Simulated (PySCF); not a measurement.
Isomers of C8H6N2, one GFN2-xTB conformer each. Single-point energies are computed at PBE0/pcSseg-1 (PySCF, gas phase, no added dispersion term), electronic only.

Task: Rank them by PBE0/pcSseg-1 energy, lowest first (kJ/mol).
A. `N#C[C@@]12CC=C[C@]1(C#N)C2`
B. quinoxaline (`c1ccc2nccnc2c1`)
C. `[CH2:1]=[N:2][c:3]1[cH:4][cH:5][cH:6][cH:7][c:8]1[C:9]#[N:10]` with C1–N2–C3–C4 -131°
D. `[CH:1]#[C:2][c:3]1[cH:4][n:5][n:6][cH:7][c:8]1[CH:9]=[CH2:10]` with C7–C8–C9–C10 -13°
E. `[CH:1]#[C:2][c:3]1[cH:4][cH:5][n:6][n:7][c:8]1[CH:9]=[CH2:10]` with N7–C8–C9–C10 0°
F. `[CH2:1]=[N:2]/[CH:3]=[C:4]1/[C:5](=[CH2:6])[CH:7]=[C:8]1[C:9]#[N:10]` with C1–N2–C3–C4 180°

Result: B (0.0), C (118.6), A (219.0), E (359.7), D (365.6), F (375.7).

As drawn, the lowest has an aromatic ring, which the highest lacks; the highest has a four-membered ring, a C≡N group and a C=N bond, which the lowest lacks. Neighbours about 10 kJ/mol apart or less (C#Cc1ccnnc1C=C and C#Cc1cnncc1C=C; C#Cc1cnncc1C=C and C=N/C=C1/C(=C)C=C1C#N) can change places with a better method, another conformer or zero-point energy. GFN2-xTB itself gives, in the same order: 0.0, 156.1, 251.0, 314.7, 315.7, 407.0. Both levels put the same isomer lowest; measured from each level's own lowest isomer, the values differ by up to 49.9 kJ/mol (C#Cc1cnncc1C=C: 315.7 against 365.6).

Task: Which frontier levels, dipoles and rotational constants go with these structures?

Result: 
| SMILES | HOMO (eV, PBE0/pcSseg-1) | LUMO (eV) | dipole (D) | A, B, C (MHz) |
| --- | --- | --- | --- | --- |
| c1ccc2nccnc2c1 | -7.23 | -2.10 | 0.51 | 3222, 1324, 938.6 |
| C=Nc1ccccc1C#N | -7.01 | -1.72 | 3.67 | 2256, 1320, 848.0 |
| N#C[C@@]12CC=C[C@]1(C#N)C2 | -8.01 | -0.94 | 6.62 | 1697, 1614, 995.8 |
| C#Cc1ccnnc1C=C | -6.76 | -2.02 | 3.65 | 1696, 1532, 805.1 |
| C#Cc1cnncc1C=C | -6.79 | -2.31 | 4.61 | 1662, 1510, 792.6 |
| C=N/C=C1/C(=C)C=C1C#N | -7.09 | -2.33 | 4.95 | 1594, 1226, 693.0 |

Timing: 6 timed runs behind this (PBE0/pcSseg-1 NMR shielding; inputs of 16 atoms) needed 26 to 62 s of wall time each (median 42 s), on one thread of Arm Neoverse N1 or Arm Neoverse V1 (where recorded). Some hosts were shared, so the times are rough.
